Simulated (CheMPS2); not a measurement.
# DMRG/STO-3G run of CH6Si (methylsilane), part 2 of 2

CheMPS2 1.8.12.

### 3 The distorted shape: a single-point energy at DMRG/STO-3G

prepare.py

```python
from pyscf import ao2mo, cc, dft, gto, mcscf, mp, scf
from pyscf.tools import fcidump

mol = gto.M(atom="""
C     -0.86290375     1.13981288    -4.47053265
Si     0.30692932    -0.40544074     1.59020453
H     -2.86406702     0.89938302    -4.91514741
H      0.22741153    -0.05290666    -5.75460155
H     -0.35626818     3.10697998    -4.83630804
H     -1.18100324     1.22117882     3.33610360
H      3.03406868    -0.07560794     2.19183664
H     -0.38382227    -3.08631960     2.08395218
""", basis="sto-3g", unit="bohr", charge=0, verbose=3, max_memory=2000)
print("basis functions = %d" % (mol.nao))
mf = scf.RHF(mol)
mf.conv_tol = 1e-10
mf.max_cycle = 200
mf.kernel()
if not mf.converged:
    mf = mf.newton().run(mf.mo_coeff, mf.mo_occ)
print(f"E(SCF) = {mf.e_tot:.10f}")
ref = mf
pt = mp.MP2(ref, frozen=6).run()
mycc = cc.CCSD(ref, frozen=6)
mycc.max_cycle = 150
mycc.kernel()
print(f"E(MP2) = {pt.e_tot:.10f}")
if mycc.converged:
    print("CCSD total energy = %.10f" % (mycc.e_tot))
    print("E(CCSD(T)) = %.10f" % (mycc.e_tot + mycc.ccsd_t()))
    print("T1 diagnostic = %.4f" % (mycc.get_t1_diagnostic()))
ks = dft.RKS(mol, xc="camb3lyp").set(conv_tol=1e-9, verbose=3).run()
if ks.converged:
    print(f"E(CAM-B3LYP) = {ks.e_tot:.8f}")
ks = dft.RKS(mol, xc="r2scan").set(conv_tol=1e-9, verbose=3).run()
if ks.converged:
    print("E(r2SCAN) = %.8f" % (ks.e_tot))
ks = dft.RKS(mol, xc="bhandhlyp").set(conv_tol=1e-9, verbose=3).run()
if ks.converged:
    print(f"E(BHLYP) = {ks.e_tot:.8f}")
occ_no, mo = mcscf.addons.make_natural_orbitals(mp.MP2(mf, frozen=6).run())
mf.mo_coeff = mo
cas = mcscf.CASCI(mf, 14, 14)
h1, ecore = cas.get_h1eff()
fcidump.from_integrals("FCIDUMP", h1, cas.get_h2eff(), 14, 14, nuc=ecore, ms=0)
```

chemps2.input

```
FCIDUMP = FCIDUMP
GROUP = 0
MULTIPLICITY = 1
NELECTRONS = 14
IRREP = 0
EXCITATION = 0
SWEEP_STATES = 12, 25, 50, 100, 100
SWEEP_ENERGY_CONV = 1e-04, 1e-04, 1e-04, 1e-04, 1e-06
SWEEP_MAX_SWEEPS = 4, 2, 4, 3, 6
SWEEP_NOISE_PREFAC = 0.5, 0.05, 0.05, 0.005, 0.0
SWEEP_DVDSON_RTOL = 1e-04, 1e-04, 1e-04, 1e-04, 1e-05
NOCC = 0
NACT = 14
NVIR = 0
MOLCAS_FIEDLER = TRUE
PRINT_CORR = FALSE
TMP_FOLDER = .
```

Command:

```
python prepare.py && chemps2 --file=chemps2.input
```

What it wrote:

```text
$ python prepare.py
basis functions = 20
converged SCF energy = -326.214529582161
E(SCF) = -326.2145295822
E(RMP2) = -326.381566771184  E_corr = -0.167037189023281
E(SCS-RMP2) = -326.405734087177  E_corr = -0.191204505015536
E(CCSD) = -326.4585294133615  E_corr = -0.2439998312003143
E(MP2) = -326.3815667712
CCSD total energy = -326.4585294134
CCSD(T) correction = -0.00648302372809657
E(CCSD(T)) = -326.4650124371
T1 diagnostic = 0.0281
converged SCF energy = -327.089541191198
E(CAM-B3LYP) = -327.08954119
converged SCF energy = -327.114694022319
E(r2SCAN) = -327.11469402
converged SCF energy = -327.105603594537
E(BHLYP) = -327.10560359
E(RMP2) = -326.381566771184  E_corr = -0.167037189023281
E(SCS-RMP2) = -326.405734087177  E_corr = -0.191204505015536

$ chemps2 --file=chemps2.input

Running chemps2 version 1.8.12 () with the following options:

   FCIDUMP            = FCIDUMP
   GROUP              = c1
   MULTIPLICITY       = 1
   NELECTRONS         = 14
   IRREP              = A
   EXCITATION         = 0
   SWEEP_STATES       = [ 12 ; 25 ; 50 ; 100 ; 100 ]
   SWEEP_ENERGY_CONV  = [ 0.0001 ; 0.0001 ; 0.0001 ; 0.0001 ; 1e-06 ]
   SWEEP_MAX_SWEEPS   = [ 4 ; 2 ; 4 ; 3 ; 6 ]
   SWEEP_NOISE_PREFAC = [ 0.5 ; 0.05 ; 0.05 ; 0.005 ; 0 ]
   SWEEP_DVDSON_RTOL  = [ 0.0001 ; 0.0001 ; 0.0001 ; 0.0001 ; 1e-05 ]
   NOCC               = [ 0 ]
   NACT               = [ 14 ]
   NVIR               = [ 0 ]
   MOLCAS_2RDM        =
   MOLCAS_3RDM        =
   MOLCAS_F4RDM       =
   MOLCAS_FOCK        =
   MOLCAS_FIEDLER     = TRUE
   MOLCAS_MPS         = FALSE
   MOLCAS_STATE_AVG   = FALSE
   PRINT_CORR         = FALSE
   TMP_FOLDER         = .

CheMPS2::Hamiltonian : Reading FCIDUMP file FCIDUMP
CheMPS2::Hamiltonian : Finished reading FCIDUMP file FCIDUMP
   EdmistonRuedenberg::FiedlerGlobal : Cost function at start = 191.064620947538
   EdmistonRuedenberg::FiedlerGlobal : Cost function at end   = 52.1353840951624
   EdmistonRuedenberg::FiedlerGlobal : Reordering = [ 10, 12, 11, 2, 3, 0, 7, 6, 1, 4, 5, 13, 9, 8 ].

   CheMPS2: a spin-adapted implementation of DMRG for ab initio quantum chemistry

   Stats: nIt(DAVIDSON) = 16
Energy at sites (12, 13) is -321.400863397016
   Stats: nIt(DAVIDSON) = 19
Energy at sites (11, 12) is -321.886406950255
   Stats: nIt(DAVIDSON) = 19
Energy at sites (10, 11) is -322.477176768874
   Stats: nIt(DAVIDSON) = 14
Energy at sites (9, 10) is -323.809799819347
   Stats: nIt(DAVIDSON) = 6
Energy at sites (8, 9) is -323.994439731214
   Stats: nIt(DAVIDSON) = 7
Energy at sites (7, 8) is -324.199529088187
   Stats: nIt(DAVIDSON) = 10
Energy at sites (6, 7) is -325.088835021808
   Stats: nIt(DAVIDSON) = 9
Energy at sites (5, 6) is -325.45746303006
   Stats: nIt(DAVIDSON) = 9
Energy at sites (4, 5) is -325.842940946334
   Stats: nIt(DAVIDSON) = 12
Energy at sites (3, 4) is -326.265487622021
   Stats: nIt(DAVIDSON) = 6
Energy at sites (2, 3) is -326.281230725166
   Stats: nIt(DAVIDSON) = 3
Energy at sites (1, 2) is -326.280723819946
******************************************************************
***  Information on left sweep 0 of instruction 0:
***     Elapsed wall time        = 3.323655 seconds
***     Minimum energy           = -326.281230725166
***     Maximum discarded weight = 0
******************************************************************
   Stats: nIt(DAVIDSON) = 1
Energy at sites (0, 1) is -326.280723819946
   Stats: nIt(DAVIDSON) = 1
Energy at sites (1, 2) is -326.280723819946
   Stats: nIt(DAVIDSON) = 5
Energy at sites (2, 3) is -326.2812307251
   Stats: nIt(DAVIDSON) = 8
Energy at sites (3, 4) is -326.286960249741
   Stats: nIt(DAVIDSON) = 7
Energy at sites (4, 5) is -326.299809723463
   Stats: nIt(DAVIDSON) = 6
Energy at sites (5, 6) is -326.308965627513
   Stats: nIt(DAVIDSON) = 7
Energy at sites (6, 7) is -326.439242279768
   Stats: nIt(DAVIDSON) = 6
Energy at sites (7, 8) is -326.439404912186
   Stats: nIt(DAVIDSON) = 6
Energy at sites (8, 9) is -326.439738440021
   Stats: nIt(DAVIDSON) = 5
Energy at sites (9, 10) is -326.443229090758
   Stats: nIt(DAVIDSON) = 6
Energy at sites (10, 11) is -326.454337844228
   Stats: nIt(DAVIDSON) = 4
Energy at sites (11, 12) is -326.453267258699
******************************************************************
***  Information on right sweep 0 of instruction 0:
***     Elapsed wall time        = 0.54864 seconds
***     Minimum energy           = -326.454337844228
***     Maximum discarded weight = 0.000554212434277871
***     Energy difference with respect to previous leftright sweep = 326.453267258699
******************************************************************
[... 12 site updates ...]
******************************************************************
***  Information on left sweep 1 of instruction 0:
***     Elapsed wall time        = 0.239536 seconds
***     Minimum energy           = -326.457067922852
***     Maximum discarded weight = 0.000585113151791997
******************************************************************
[... 12 site updates ...]
******************************************************************
***  Information on right sweep 1 of instruction 0:
***     Elapsed wall time        = 0.206809 seconds
***     Minimum energy           = -326.45773405493
***     Maximum discarded weight = 0.000722952252279965
***     Energy difference with respect to previous leftright sweep = 0.00369212040084221
******************************************************************
[... 12 site updates ...]
******************************************************************
***  Information on left sweep 2 of instruction 0:
***     Elapsed wall time        = 0.202424 seconds
***     Minimum energy           = -326.457843904103
***     Maximum discarded weight = 0.000704363459910305
******************************************************************
[... 12 site updates ...]
******************************************************************
***  Information on right sweep 2 of instruction 0:
***     Elapsed wall time        = 0.20394 seconds
***     Minimum energy           = -326.457844213786
***     Maximum discarded weight = 0.000693959958395588
***     Energy difference with respect to previous leftright sweep = 0.000118652468188429
******************************************************************
[... 12 site updates ...]
******************************************************************
***  Information on left sweep 3 of instruction 0:
***     Elapsed wall time        = 0.207013 seconds
***     Minimum energy           = -326.457852731282
***     Maximum discarded weight = 0.000701445615122013
******************************************************************
[... 12 site updates ...]
******************************************************************
***  Information on right sweep 3 of instruction 0:
***     Elapsed wall time        = 0.208163 seconds
***     Minimum energy           = -326.457849623708
***     Maximum discarded weight = 0.000715146991201173
***     Energy difference with respect to previous leftright sweep = 0.000122933205830122
******************************************************************
***  Information on completed instruction 0:
***     The reduced virtual dimension DSU(2)               = 12
***     The total number of reduced MPS variables          = 839
***     Minimum energy encountered during all instructions = -326.457852731282
***     Minimum energy encountered during the last sweep   = -326.457849623708
***     Maximum discarded weight during the last sweep     = 0.000715146991201173
******************************************************************
[... 12 site updates ...]
******************************************************************
***  Information on left sweep 0 of instruction 1:
***     Elapsed wall time        = 0.339209 seconds
***     Minimum energy           = -326.460265071298
***     Maximum discarded weight = 1.30507846425752e-05
******************************************************************
[... 12 site updates ...]
******************************************************************
***  Information on right sweep 0 of instruction 1:
***     Elapsed wall time        = 0.438724 seconds
***     Minimum energy           = -326.460655128533
***     Maximum discarded weight = 4.91835985676791e-05
***     Energy difference with respect to previous leftright sweep = 0.00367575140654708
******************************************************************
[... 12 site updates ...]
******************************************************************
***  Information on left sweep 1 of instruction 1:
***     Elapsed wall time        = 0.418299 seconds
***     Minimum energy           = -326.46095664202
***     Maximum discarded weight = 6.98009716997348e-05
******************************************************************
[... 12 site updates ...]
******************************************************************
***  Information on right sweep 1 of instruction 1:
***     Elapsed wall time        = 0.420678 seconds
***     Minimum energy           = -326.460956517439
***     Maximum discarded weight = 6.94915918034485e-05
***     Energy difference with respect to previous leftright sweep = 0.000178529940910721
******************************************************************
***  Information on completed instruction 1:
***     The reduced virtual dimension DSU(2)               = 25
***     The total number of reduced MPS variables          = 2741
***     Minimum energy encountered during all instructions = -326.46095664202
***     Minimum energy encountered during the last sweep   = -326.460956517439
***     Maximum discarded weight during the last sweep     = 6.94915918034485e-05
******************************************************************
[... 12 site updates ...]
******************************************************************
***  Information on left sweep 0 of instruction 2:
***     Elapsed wall time        = 0.621977 seconds
***     Minimum energy           = -326.461362596441
***     Maximum discarded weight = 1.57549578008762e-06
******************************************************************
[... 12 site updates ...]
******************************************************************
***  Information on right sweep 0 of instruction 2:
***     Elapsed wall time        = 0.745068 seconds
***     Minimum energy           = -326.462108072021
***     Maximum discarded weight = 3.03247567888869e-06
***     Energy difference with respect to previous leftright sweep = 0.00129256286584223
******************************************************************
[... 12 site updates ...]
******************************************************************
***  Information on left sweep 1 of instruction 2:
***     Elapsed wall time        = 0.774015 seconds
***     Minimum energy           = -326.462568280063
***     Maximum discarded weight = 8.54157040687475e-06
******************************************************************
[... 12 site updates ...]
******************************************************************
***  Information on right sweep 1 of instruction 2:
***     Elapsed wall time        = 0.731143 seconds
***     Minimum energy           = -326.463024254176
***     Maximum discarded weight = 8.53881296996439e-06
***     Energy difference with respect to previous leftright sweep = 0.000914068228723863
******************************************************************
[... 12 site updates ...]
******************************************************************
***  Information on left sweep 2 of instruction 2:
***     Elapsed wall time        = 0.652398 seconds
***     Minimum energy           = -326.463069600172
***     Maximum discarded weight = 1.22652768149433e-05
******************************************************************
[... 12 site updates ...]
******************************************************************
***  Information on right sweep 2 of instruction 2:
***     Elapsed wall time        = 0.642301 seconds
***     Minimum energy           = -326.463069600101
***     Maximum discarded weight = 1.22727306477831e-05
***     Energy difference with respect to previous leftright sweep = 2.59918330129949e-05
******************************************************************
***  Information on completed instruction 2:
***     The reduced virtual dimension DSU(2)               = 50
***     The total number of reduced MPS variables          = 8665
***     Minimum energy encountered during all instructions = -326.463069600172
***     Minimum energy encountered during the last sweep   = -326.463069600101
***     Maximum discarded weight during the last sweep     = 1.22727306477831e-05
******************************************************************
[... 12 site updates ...]
******************************************************************
***  Information on left sweep 0 of instruction 3:
***     Elapsed wall time        = 1.062789 seconds
***     Minimum energy           = -326.463275908316
***     Maximum discarded weight = 4.83422524539329e-07
******************************************************************
[... 12 site updates ...]
******************************************************************
***  Information on right sweep 0 of instruction 3:
***     Elapsed wall time        = 1.710592 seconds
***     Minimum energy           = -326.464758236975
***     Maximum discarded weight = 2.66400679409315e-06
***     Energy difference with respect to previous leftright sweep = 0.00171568683941814
******************************************************************
[... 12 site updates ...]
******************************************************************
***  Information on left sweep 1 of instruction 3:
***     Elapsed wall time        = 1.306766 seconds
***     Minimum energy           = -326.464793352213
***     Maximum discarded weight = 3.73240473959646e-06
******************************************************************
[... 12 site updates ...]
******************************************************************
***  Information on right sweep 1 of instruction 3:
***     Elapsed wall time        = 1.190789 seconds
***     Minimum energy           = -326.464826177904
***     Maximum discarded weight = 5.11797180835136e-06
***     Energy difference with respect to previous leftright sweep = 6.14873538893335e-05
******************************************************************
***  Information on completed instruction 3:
***     The reduced virtual dimension DSU(2)               = 100
***     The total number of reduced MPS variables          = 27289
***     Minimum energy encountered during all instructions = -326.464826177904
***     Minimum energy encountered during the last sweep   = -326.464826177904
***     Maximum discarded weight during the last sweep     = 5.11797180835136e-06
******************************************************************
[... 12 site updates ...]
******************************************************************
***  Information on left sweep 0 of instruction 4:
***     Elapsed wall time        = 1.719432 seconds
***     Minimum energy           = -326.464836090772
***     Maximum discarded weight = 5.0904680085688e-06
******************************************************************
[... 12 site updates ...]
******************************************************************
***  Information on right sweep 0 of instruction 4:
***     Elapsed wall time        = 1.669499 seconds
***     Minimum energy           = -326.464838394156
***     Maximum discarded weight = 5.08169973954278e-06
***     Energy difference with respect to previous leftright sweep = 3.46838396581006e-06
******************************************************************
[... 12 site updates ...]
******************************************************************
***  Information on left sweep 1 of instruction 4:
***     Elapsed wall time        = 1.655695 seconds
***     Minimum energy           = -326.464839546745
***     Maximum discarded weight = 5.34477466674551e-06
******************************************************************
[... 12 site updates ...]
******************************************************************
***  Information on right sweep 1 of instruction 4:
***     Elapsed wall time        = 1.651424 seconds
***     Minimum energy           = -326.464839585962
***     Maximum discarded weight = 5.34950601918354e-06
***     Energy difference with respect to previous leftright sweep = 1.01676846497867e-07
******************************************************************
***  Information on completed instruction 4:
***     The reduced virtual dimension DSU(2)               = 100
***     The total number of reduced MPS variables          = 27123
***     Minimum energy encountered during all instructions = -326.464839585962
***     Minimum energy encountered during the last sweep   = -326.464839585962
***     Maximum discarded weight during the last sweep     = 5.34950601918354e-06
******************************************************************
```

It took 29 s on 1 thread of Arm Neoverse V2, shared host; peak memory 0.2 GiB.

### 4 Outcome

The summary covers parts 1 to 2.

Level: DMRG/STO-3G, 6 core orbitals frozen.

| quantity | value |
| --- | --- |
| run 1, DMRG/STO-3G: total energy | -326.64060 Eh |
| run 1, DMRG/STO-3G: T1 diagnostic of the CCSD step | 0.003 |
| distorted shape: total energy | -326.46484 Eh |
| distorted shape: T1 diagnostic of the CCSD step | 0.028 |
| energy change with the C1–Si2 bond stretched from 1.871 to 3.367 Å | 4.783 eV |

With the C1–Si2 bond stretched from 1.871 to 3.367 Å the energy rises by 4.78 eV (110 kcal/mol). The first shape isn't relaxed at this level, so the change isn't measured from a minimum. The minimal basis adds a large error of its own. The T1 diagnostic (distorted shape) of 0.028 is above the customary mark for such species, so a single reference may not serve.
